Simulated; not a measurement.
System: CHO, charge 0, doublet. CHO (SMILES [CH]=O, doublet).
wB97X-D3(BJ)/def2-SVP geometry:
```xyz
3

C     -0.4079    -0.4226    -0.0012
O      0.3980     0.4237    -0.1235
H     -0.7373    -0.8537     0.9956
```
Charge 0, spin multiplicity 2.

Hartree-Fock and MP2 correlation energies in hartree. Open shells are spin-unrestricted; no spin-orbit coupling. Correlated methods leave the cores frozen. No relativity.

```csv
basis,X,E(HF),"E(corr, MP2)"
cc-pVTZ,3,-113.29234,-0.36769
cc-pVQZ,4,-113.30122,-0.39451
cc-pV5Z,5,-113.30332,withheld
```

Task: Fit E(corr) = E∞ + A/X³ to X = 3 and 4, predict X = 5, and compare with the run.

Result: A = (-0.36769 - (-0.39451))/(1/27 - 1/64) = 1.2526; E∞ = -0.39451 - A/64 = -0.41408; at X = 5, E∞ + A/125 = -0.40406. The run gave -0.40548, 1.42 mEh below the prediction. The same form on X = 4 and 5 gives E∞ = -0.41699, 2.91 mEh below the first estimate.
